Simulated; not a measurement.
Calculated with an electronic-structure code (gas phase, PBE0-D4/def2-TZVP geometries, no zero-point term in ΔE). CCSD(T)/CBS adds triple-zeta CCSD(T) − MP2 to the extrapolated MP2 energy (def2 sets, frozen cores). Double bonds are as drawn, so ΔE can hold a change between cis and trans. Each species was taken in one conformer, which may not be the lowest.

Reaction (substitution at a C–C bond): `C/C=C/C(F)F` + `CC(=N)N` → `C/N=C(\C)N` + `C=CC(F)F`

```csv
species,HF/CBS(def2) energy (Eh)
`C/C=C/C(F)F`,-353.99201
`CC(=N)N`,-188.21339
`C/N=C(\C)N`,-227.25158
`C=CC(F)F`,-314.93605
```

(1) Work out ΔE.

Largest T1 diagnostic among the species: 0.012.

Results:

(1) ΔE = (-227.25158) + (-314.93605) − (-353.99201) − (-188.21339) = 0.01777 Eh = +11.2 kcal/mol. CCSD(T)/CBS gives +9.9 kcal/mol.

In def2-TZVPP, CCSD(T) changes the Hartree–Fock value by −1.3 kcal/mol (the triples alone add −0.3 kcal/mol) and MP2 changes it by −1.1 kcal/mol.

Wall-clock times of runs on species here: CCSD(T)/def2-TZVPP single point (4 runs), 76 s to 5.3 min each. They ran on 2 to 4 threads of Arm Neoverse V1 (where recorded). Some shared hosts; development build.
